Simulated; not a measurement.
in.yaml

```yaml
crystal:
  periodic: [false, false, false]
  atoms:
    - {symbol: Ge, position_ang: [-0.007286, 0.324857, 1.239986]}
    - {symbol: Ge, position_ang: [-0.008119, 0.308714, -1.224373]}
    - {symbol: Si, position_ang: [0.039845, -1.638660, -0.040383]}
basis:
  gaussian: {orbitals: cc-pVDZ}
magnetization: {spin_polarized: true, initial_magnetization: 2}
hamiltonian: {xc: {name: wB97M-V}}
output: {orbitals: {seedname: orbitals}}
```

```sh
$ dft run in.yaml --threads 1 --pin off --events-out ev --progress --plain --max-ram 2393MiB
```

(1) Roughly how long does this take on 1 thread of Arm Neoverse V1, shared host, and how much host memory?

```
  # Of w^i u^j: cxij and so on, Table III.
  gx(w, u) = 1 - cx + cx01*u + cx10*w
  gss(w, u) = css00 + css04*u^4 + css10*w + css20*w^2 + css43*w^4*u^3
  gos(w, u) = cos00 + cos10*w + (cos20 + cos21*u)*w^2 + (cos60 + cos61*u)*w^6
      + integral(e_c_pw_mod_opposite_spin*gos(b97_w_opposite, b97_u_opposite)) + vv10(b, c)
843 factors; integrals over basis functions are off by at most 7.5e-4 eV
223 factors; integrals over basis functions are off by at most 3.3e-6 eV
mean field evaluation 1: about -120903.7546 eV, gradient 4.2e0 eV
mean field evaluation 2: about -120903.9142 eV, gradient 2.0e0 eV
mean field evaluation 4: about -120903.9600 eV, gradient 3.2e-1 eV
mean field evaluation 8: about -120903.9802 eV, gradient 1.9e-2 eV
mean field evaluation 16: about -120903.9802 eV, gradient 2.7e-3 eV
mean field evaluation 32: about -120903.9802 eV, gradient 2.7e-5 eV
mean field -120903.98024422 eV, -4443.1393223138 hartree, gradient 1.5e-5 eV, S^2 2.004799; 5 other end points of the search recorded, 0 dependent functions left out
reference -120903.98027521 eV, -4443.1393234529 hartree; 40, 38 occupied and 32, 34 virtual orbitals, 843 factors
Total energy: -120903.98027521 eV, -4443.1393234529 hartree
```

Results:

(1) 45 s wall and 0.38 GiB.
